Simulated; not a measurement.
Input:

Input:
```yaml
crystal:
  periodic: [false, false, false]
  atoms:
    - {symbol: S, position_ang: [-0.00044994, -0.00182759, 0.34310573]}
    - {symbol: O, position_ang: [0.01517627, 1.33594181, -0.33598011]}
    - {symbol: O, position_ang: [-0.01427640, -1.33228663, -0.35023134]}
basis:
  gaussian:
    orbitals: def2-TZVP
hamiltonian:
  xc: {name: wB97X-V}
magnetization: {spin_polarized: true, initial_magnetization: 2}
relax: {f_tol: 0.003, max_steps: 100}
```

### Question
Which total energy does the run end on?

### Answer
-548.47958 Eh (wB97X-V/def2-TZVP). The basis has 99 functions.

This is an excited triplet: at this geometry the singlet lies 2.83 eV lower at wB97M-V/def2-TZVPD.
